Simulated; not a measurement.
Job for the program: R-PBE/def2-TZVPPD on CHN (SMILES C#N). Files ending in .json are basis or fitting sets from the Basis Set Exchange.

Input:
```yaml
crystal:
  periodic: [false, false, false]
  atoms:
    - {symbol: C, position_ang: [0.05859355, 0.37485032, 3.61581276]}
    - {symbol: N, position_ang: [0.11555171, 0.03795129, 4.71069992]}
    - {symbol: H, position_ang: [0.01326117, 0.67426586, 2.58292680]}
basis:
  gaussian:
    orbitals: def2-TZVPPD.json
hamiltonian:
  xc: {name: PBE}
scf: {lower_state_search: off}
```

Output:

```
WARN dft: RAYON_NUM_THREADS=1 ignored (pool sized by the plan → 1); use --threads N
Functional definition: PBE
these checks for a lower state are left out or cut short: stability, starts, cluster_reference, orbital_swaps, neighbouring_geometries, increment
integrals: 0.01 GiB planned
412 factors; their error is unknown
mean field: 0.16 GiB planned
mean field evaluation 1: about -2535.4415 eV, gradient 4.7e1 eV
mean field evaluation 2: about -2519.3187 eV, gradient 9.1e1 eV
mean field evaluation 4: about -2540.0855 eV, gradient 4.0e0 eV
mean field evaluation 8: about -2540.1180 eV, gradient 4.6e-2 eV
mean field evaluation 16: about -2540.1181 eV, gradient 2.0e-6 eV
mean field -2540.11805468 eV, -93.3476167555 hartree, gradient 2.0e-6 eV, S^2 0.000000; 0 other end points of the search recorded, 0 dependent functions left out
reference -2540.11808302 eV, -93.3476177970 hartree; 7, 7 occupied and 84, 84 virtual orbitals, 412 factors
Total energy: -2540.11808302 eV, -93.3476177970 hartree
Checks for a lower state left out: stability, starts, cluster_reference, orbital_swaps, neighbouring_geometries, increment
```

Self-consistency was reached.

Cost: very roughly 0.3 core-seconds.
